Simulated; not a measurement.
System: cubic perovskite KNbO₃ (cubic high-temperature phase). Method: LDA (plane waves, PAW).

Numerical settings: plane-wave cutoff 520 eV, 6×6×6 k mesh, perturbation theory, no spin polarisation, scalar-relativistic PAW data made under PBE.

The cell has the measured lattice parameters. Conventional cell: a = 4.0200 Å, b = 4.0200 Å, c = 4.0200 Å, α = 90.00°, β = 90.00°, γ = 90.00°.

```
CELL_PARAMETERS angstrom
      4.02000     0.00000     0.00000
      0.00000     4.02000     0.00000
      0.00000     0.00000     4.02000
ATOMIC_POSITIONS crystal
  K  0.00000 0.00000 0.00000
  Nb 0.50000 0.50000 0.50000
  O  0.50000 0.00000 0.50000
  O  0.00000 0.50000 0.50000
  O  0.50000 0.50000 0.00000
```

Harmonic phonon frequencies (cm⁻¹; i marks an imaginary mode; at Γ without the LO shift):

```json
[
 {"q point": "Γ", "frequencies": "243i 243i 243i 0 0 0 164 164 164 246 246 246 458 458 458"},
 {"q point": "X", "frequencies": "193i 193i 133 133 145 145 169 233 270 319 319 418 418 446 756"},
 {"q point": "M", "frequencies": "145i 142 142 144 163 247 247 318 318 337 390 390 420 422 803"},
 {"q point": "R", "frequencies": "156 156 156 159 159 159 337 337 337 357 357 406 406 406 836"}
]
```

Imaginary modes appear, so the structure is dynamically unstable at this level.

Note: the run warned that the k mesh is coarse for the response to a field; the run finds an imaginary mode (243i cm⁻¹), so the cell is a saddle point at this level; the cell isn't this level's own, so it is under some stress, which shifts stiffness and frequencies.

The program is a first-principles code.
